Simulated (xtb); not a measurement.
# GFN1-xTB run of BN2H5 (SMILES NBN)

Aim: a geometry optimisation of BN2H5. 

The results are computed with xtb 6.7.1.

1 further run of the same task is left out (set aside as unsound or not needed).

### 1 The molecule

The species is BN2H5 (8 atoms), meant as a singlet with charge 0. As SMILES, `NBN`. At this shape a bond of the SMILES string is far longer than usual. The run starts from this shape.

Bond lengths: N1–B2 1.409 Å, B2–N3 1.409 Å, N1–H4 1.005 Å, N1–H5 1.002 Å, B2–H6 1.200 Å, N3–H8 1.005 Å. Angles: N1–B2–N3 122.9°, N1–B2–H6 118.5°, N3–B2–H6 118.5°, B2–N1–H4 124.5°, B2–N1–H5 121.9°, B2–N3–H8 124.5°, H4–N1–H5 113.6°. A long bond or contact: N3–H7 1.504 Å.

### 2 A structure relaxation at GFN1-xTB

Contents of .CHRG:

```
0
```

Contents of .UHF:

```
0
```

Contents of coord:

```
$coord angs
    -1.3852840     0.5538030    -0.8608730  N
    -0.2200840     0.4239030    -0.0792730  B
     0.4339160    -0.8078970     0.1216270  N
    -1.8410840    -0.2071970    -1.3331730  H
    -1.8381840     1.4382030    -0.9934730  H
     0.2354160     1.4059030     0.4382270  H
     1.6767000    -0.9198000     0.9609000  H
     0.1307160    -1.6829970    -0.2681730  H
$end
```

Started as:

```bash
$ xtb coord -o --gfn1 --dipole -P 1 | tee xtb.out
```

Output:

```text
* xtb version 6.7.1
[...]
[WARNING] Please study the warnings concerning your input carefully
-1- prog_main_parseArguments: The use of '--gfn1' is discouraged, please use '--gfn 1' next time
########################################################################
[...]
          :  # basis functions                  22          :
[...]
          :  # electrons                        18          :
[...]
          :  Hamiltonian                  GFN1-xTB          :
[...]
          :  net charge                          0          :
          :  unpaired electrons                  0          :
[...]
   *** convergence criteria satisfied after 9 iterations ***
[...]
   *** GEOMETRY OPTIMIZATION CONVERGED AFTER 10 ITERATIONS ***
[...]
   *** convergence criteria satisfied after 3 iterations ***
[...]
         ::                     SUMMARY                     ::
         :::::::::::::::::::::::::::::::::::::::::::::::::::::
         :: total energy             -10.567833787728 Eh    ::
         :: gradient norm              0.000831463378 Eh/a0 ::
         :: HOMO-LUMO gap              6.386763098693 eV    ::
         ::.................................................::
         :: SCC energy               -10.704684081675 Eh    ::
         :: -> electrostatic           0.033973885976 Eh    ::
         :: repulsion energy           0.138418446815 Eh    ::
         :: dispersion energy         -0.001568152868 Eh    ::
         :: halogen bond corr.         0.000000000000 Eh    ::
         :: add. restraining           0.000000000000 Eh    ::
         :: total charge              -0.000000000000 e     ::
         :::::::::::::::::::::::::::::::::::::::::::::::::::::
[...]
         9        2.0000           -0.3867110             -10.5229 (HOMO)
        10                         -0.1520018              -4.1362 (LUMO)
[...]
     #   Z sym  total        # sym  WBO       # sym  WBO       # sym  WBO
 ---------------------------------------------------------------------------
     1   7 N    3.181 --     2 B    1.233     5 H    0.939     4 H    0.937
     2   5 B    3.457 --     1 N    1.233     3 N    1.233     6 H    0.952
     3   7 N    3.181 --     2 B    1.233     7 H    0.938     8 H    0.937
     4   1 H    0.962 --     1 N    0.937
     5   1 H    0.968 --     1 N    0.939
     6   1 H    0.984 --     2 B    0.952
     7   1 H    0.968 --     3 N    0.938
     8   1 H    0.962 --     3 N    0.937
 ---------------------------------------------------------------------------
[...]
          | TOTAL ENERGY              -10.567833787728 Eh   |
          | GRADIENT NORM               0.000831463378 Eh/α |
          | HOMO-LUMO GAP               6.386763098693 eV   |
           -------------------------------------------------
[...]
```

Standard error:

```text
normal termination of xtb
```

It took 0.092 s on 1 thread of Intel Xeon Platinum 8259CL at 2.50GHz (Skylake/Cascade Lake), shared host.

Steps, from the record of the run:

```
step  energy from the first frame kept (eV)
   0                                 0.0000
   1                                -1.9693
   2                                 2.0898
   3                                -2.2652
   4                                -2.2943
   5                                -2.3008
   6                                -2.3129
   7                                -2.3155
   8                                -2.3167
   9                                -2.3168
```

After the run. Bond lengths: N1–B2 1.410 Å, B2–N3 1.410 Å, N1–H4 1.003 Å, N1–H5 1.001 Å, B2–H6 1.186 Å, N3–H7 1.001 Å, N3–H8 1.003 Å. Angles: N1–B2–N3 118.9°, N1–B2–H6 120.5°, N3–B2–H6 120.6°, B2–N1–H4 123.0°, B2–N1–H5 122.3°, B2–N3–H7 122.5°, B2–N3–H8 122.8°, H4–N1–H5 114.7°, H7–N3–H8 114.7°.

### 3 Outcome

At GFN1-xTB:

```
               quantity         value
total energy at the end  -10.56783 Eh
          dipole moment        1.77 D
            HOMO energy     -10.52 eV
            LUMO energy      -4.14 eV
          HOMO–LUMO gap       6.39 eV
      dispersion energy  -4.12 kJ/mol
```

**Reading.** At the final geometry: Bond lengths: N1–B2 1.410 Å, B2–N3 1.410 Å, N1–H4 1.003 Å, N1–H5 1.001 Å, B2–H6 1.186 Å, N3–H7 1.001 Å, N3–H8 1.003 Å. Angles: N1–B2–N3 118.9°, N1–B2–H6 120.5°, N3–B2–H6 120.6°, B2–N1–H4 123.0°, B2–N1–H5 122.3°, B2–N3–H7 122.5°, B2–N3–H8 122.8°, H4–N1–H5 114.7°, H7–N3–H8 114.7°. The optimisation took 10 steps and changed the energy by -2.317 eV. Mulliken charges run from -0.50 on N3 to +0.33 on B2.
